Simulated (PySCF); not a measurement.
Gas-phase reaction: (CH3)2SiCl2 + C4H8 (isobutene) → SiH2 + C4H10 (isobutane) + t-C2H2Cl2

Method: PySCF energies plus ideal-gas RRHO corrections (1 bar). † marks an energy on the PBE0/def2-TZVP geometry and frequencies; other levels use their own. MP2 freezes the core. All species are closed-shell singlets. MP2 isn't extrapolated to the basis-set limit.

MP2/def2-SVP† gives ΔH°(298 K) = 603 kJ.

Task: What do HF/def2-TZVP†, MP2/def2-TZVPP†, PBE0/def2-TZVP give?

Result: HF/def2-TZVP†: 607 kJ; MP2/def2-TZVPP†: 638 kJ; PBE0/def2-TZVP: 615 kJ. For scale, ΔH°(298 K) is 603 kJ at this level, 618 kJ at ωB97M-V/def2-TZVP†, and runs from 391 to 639 kJ over the 18 levels computed.
